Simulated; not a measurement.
## A barrier at the coupled-cluster level

Start structure (CH₅Al, closed shell), relaxed at PBE0-D4/def2-TZVP:

```xyz
7
angstrom
Al -1.0320 0.1843 -0.1196
H -2.0799 -0.8080 0.5490
C 0.8799 -0.1453 0.0796
H 1.1794 -0.0028 1.1246
H -1.5765 1.4391 -0.9305
H 1.1315 -1.1813 -0.1694
H 1.4979 0.5140 -0.5337
```

The step: CH₅Al ([CH3][AlH2]) → CH₃Al ([CH2][AlH]) + H₂; bonds formed: H2–H4; bonds broken: Al1–H2, C3–H4. Computed with an electronic-structure code (basis: def2-TZVPP and def2-QZVPP); correlated methods freeze the cores. Extrapolation: Hartree–Fock as exp(−7.88 √X), correlation as X^−2.97. Energies below are by CCSD(T) at an estimated basis limit (MP2 extrapolated from triple and quadruple zeta, plus CCSD(T) − MP2 in triple zeta).

**Question.** What are the electronic barrier and the energy of the step, from the start structure to the end structure? (To be estimated.)

**Answer.** Computed: Barrier 71.38 kcal/mol; step energy 64.12 kcal/mol (uphill); reverse barrier, their difference, 7.27 kcal/mol. Barrier and step energy count from the start structure, the reverse barrier from the end structure.

The saddle point: One imaginary mode of 852i cm⁻¹.
```
  pair  start (Å)  saddle (Å)  end (Å)
 H2–H4       3.41        0.93     0.77
Al1–H2       1.59        1.78     2.07
 C3–H4       1.10        1.77     2.81
```

Zero-point energy (harmonic, PBE0-D4): ZPE is 29.95 kcal/mol at the start and 27.59 kcal/mol at the saddle, so the barrier goes from 71.38 to 69.03 kcal/mol.

T1 diagnostic: at most 0.018. The restricted Hartree–Fock reference is unstable towards an unrestricted one at one or more of these structures.

Labels in which every atom is bracketed show which atoms are joined, not bond orders.

For scale, one of the runs: CCSD(T)/def2-TZVPP, 143 basis functions, launched by `dft run in.yaml --threads 2 --pin off --events-out ev --progress --plain --max-ram 4352MiB`. The run took 7 s on 2 CPU threads of an Arm Neoverse V1 (shared host), with 0.78 GiB of host memory at its peak.
